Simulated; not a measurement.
The cluster C6H4, relaxed as a singlet with RKS B3LYP-D4/def2-SVP, starting from the GFN2-xTB geometry. Force threshold 0.02 eV/Å.

The restricted singlet is unstable towards broken spin symmetry in Hartree–Fock (as tested in another run); at B3LYP-D4/def2-SVP this wasn't settled. Another isomer (singlet) lies 1.49 eV lower at PBE0-D4/def2-TZVP; other spin states weren't run for this one.

Start:

| atom | x (Å) | y (Å) | z (Å) |
| --- | --- | --- | --- |
| C1 | -0.466 | 0.699 | 1.055 |
| C2 | 0.330 | 1.331 | 0.188 |
| C3 | 0.465 | -0.699 | -1.055 |
| C4 | 0.829 | 0.582 | -0.943 |
| C5 | -0.329 | -1.331 | -0.187 |
| C6 | -0.829 | -0.582 | 0.943 |
| H7 | 1.467 | 1.115 | -1.625 |
| H8 | -0.639 | -2.360 | -0.251 |
| H9 | -1.468 | -1.115 | 1.625 |
| H10 | 0.640 | 2.360 | 0.251 |

Question: Estimate the energy that the relaxation releases and the steps that it takes.

Answer: 8.6 kJ/mol, in 4 steps; 7.5 s on 4 threads of Arm Neoverse N1 on a shared host. No frequencies were taken in this run, so the end may be a saddle point.

Question: Does the start keep its bonding and symmetry?

Answer: By distances, no bond broke or formed. The bond that changes most is C5–C6, from 1.45 to 1.48 Å (atoms count from 1). Point group D2h at the start, D2h at the end, both within 0.05 Å.

Question: Predict the relaxed structure.

Answer: 
```xyz
10

C    -0.4699    0.7056    1.0644
C     0.3327    1.3535    0.1947
C     0.4699   -0.7056   -1.0644
C     0.8434    0.5868   -0.9617
C    -0.3328   -1.3534   -0.1948
C    -0.8434   -0.5867    0.9617
H     1.4882    1.1514   -1.6376
H    -0.6610   -2.3936   -0.2365
H    -1.4881   -1.1514    1.6376
H     0.6610    2.3936    0.2365
```
Bond lengths: 6 × C–C 1.35 to 1.48 Å; 4 × C–H 1.09 Å.
